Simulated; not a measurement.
**Tetradymite Bi2Se3: elastic constant C13 by level of theory**

No measured elastic constant is used here.

### Question
Put these levels in order of the elastic constant C13 that they give for tetradymite Bi2Se3, smallest first: LDA at the measured cell, PBE, PBE-D3(BJ), PBE-D3(BJ)+SOC, PBEsol.

### Answer
PBE (2.94 GPa), LDA at the measured cell (13.7 GPa), PBEsol (19.4 GPa), PBE-D3(BJ) (24.3 GPa), PBE-D3(BJ)+SOC (27.8 GPa)

Unless a cell is named, each level is at its own relaxed cell (PBE 31.88, PBEsol 28.17, PBE-D3(BJ) 28.22, PBE-D3(BJ)+SOC 28.05 Å³/atom).

Density-functional levels without +SOC have no spin–orbit coupling. PBEsol, PBE: the cell comes from a level without a dispersion term, which matters for the spacing of layers, chains or molecules. PBE-D3(BJ): the dispersion coefficients are held fixed in the derivatives. Values are at the level's own relaxed cell; LDA at the measured cell. The program's density-functional and Hartree–Fock values are scalar-relativistic unless marked +SOC, with PAW data made under PBE.
